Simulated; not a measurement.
Cm, dhcp: geometry optimisation

Method: DFT, PBE, plane waves (420 eV) with PAW, scalar-relativistic.

k-point mesh 10×10×3, Fermi-Dirac smearing 0.05 eV, starting moments 7.00 ×2, -7.00 ×2 μB. The volume is held at 106.0 % of the element's usual volume; shape and atoms relax.

Starting structure:

```yaml
crystal:
  lattice:
    - [3.5561502319, 0.0, 0.0]
    - [-1.778075116, 3.0797164404, 0.0]
    - [0.0, 0.0, 11.6143866573]
  atoms:
    - { symbol: Cm, position: [0.0, 0.0, 0.0], spin: 7.0 }
    - { symbol: Cm, position: [0.0, 0.0, 0.5], spin: 7.0 }
    - { symbol: Cm, position: [0.3333333333, 0.6666666667, 0.25], spin: -7.0 }
    - { symbol: Cm, position: [0.6666666667, 0.3333333333, 0.75], spin: -7.0 }
hamiltonian:
  xc: pbe
  pseudopotentials:
    kind: paw
    paw:
      Cm: "pseudopotentials/Cm.paw"
basis:
  ecutwfc: 420
  fft_grid_basis: typed
kpoints:
  mp_grid: { grid: [10, 10, 3], shift: [0, 0, 0] }
magnetization:
  spin_polarized: true
scf:
  occupations: { method: fermi_dirac, width: 0.05 }
relax:
  max_steps: 60
  f_tol: 0.01
  cell: { fix: [volume] }
```

Task: What cell and pressure does it end with?

Result: P6_3/mmc (spin ignored) with a = 3.591 Å, c = 11.388 Å (c/a = 3.171), at -1.5 GPa.

Task: How much energy does the relaxation gain?

Result: 3.9 meV per atom.

Task: Which magnetic state does it end in?

Result: ferrimagnetic, largest moment 7.00 μB in the atomic sphere; moments 7.00 ×2, -6.97 ×2 μB.

The f occupation was not exhaustively searched.

Timing: the PBE relaxation behind this (4 atoms in its input) took 45 s of wall time on 4 threads (processor not recorded). The program was a development build.
